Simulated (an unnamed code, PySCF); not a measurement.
A molecule has these computed properties:

* **atomisation energy (CCSD(T)/CBS(cc-pVQZ,cc-pV5Z) + [CCSDT(Q) - CCSD(T)]/cc-pVDZ + core + X2C, the unnamed code; electronic, to ground-state atoms. No spin-orbit coupling)**: 207.3 kcal/mol
* **dipole moment (r2SCAN/def2-TZVPD, PySCF; gas phase, geometry B3LYP-D3(BJ)/def2-TZVP)**: 0.19 D
* **mean static polarisability (r2SCAN/def2-TZVPD, PySCF; gas phase, geometry B3LYP-D3(BJ)/def2-TZVP)**: 19.1 bohr³
* **mean static polarisability (PBE/def2-TZVPD, PySCF; gas phase, geometry B3LYP-D3(BJ)/def2-TZVP)**: 20.0 bohr³
* **highest occupied level (r2SCAN/def2-TZVPD, PySCF; gas phase, geometry B3LYP-D3(BJ)/def2-TZVP)**: -8.98 eV
* **orbital gap (PBE/def2-TZVPD, PySCF; gas phase, geometry B3LYP-D3(BJ)/def2-TZVP)**: 7.21 eV
* **dipole moment (PBE/def2-TZVPD, PySCF; gas phase, geometry B3LYP-D3(BJ)/def2-TZVP)**: 0.15 D
* **highest occupied level (PBE/def2-TZVPD, PySCF; gas phase, geometry B3LYP-D3(BJ)/def2-TZVP)**: -8.57 eV
* **orbital gap (r2SCAN/def2-TZVPD, PySCF; gas phase, geometry B3LYP-D3(BJ)/def2-TZVP)**: 8.02 eV

**Question.** Identify it.
(A) F3N (SMILES FN(F)F)
(B) H2FIn (SMILES [F][InH2])
(C) H3FZr (SMILES [F][ZrH3])
(D) H4BN (SMILES BN)

**Answer.** A, F3N (SMILES FN(F)F). The others differ: H2FIn (SMILES [F][InH2]) has dipole moment 3.10 D (r2SCAN/def2-TZVPD, PySCF; gas phase, geometry r2SCAN-D4/def2-TZVP) and mean static polarisability 37.5 bohr³ (r2SCAN/def2-TZVPD, PySCF; gas phase, geometry r2SCAN-D4/def2-TZVP); H3FZr (SMILES [F][ZrH3]) has dipole moment 0.49 D (PBE/def2-TZVPD, PySCF; gas phase, geometry PBE0-D3(BJ)/def2-TZVP) and dipole moment 0.52 D (r2SCAN/def2-TZVPD, PySCF; gas phase, geometry PBE0-D3(BJ)/def2-TZVP); H4BN (SMILES BN) has highest occupied level -7.59 eV (r2SCAN/def2-TZVPD, PySCF) and highest occupied level -7.35 eV (PBE/def2-TZVPD, PySCF).
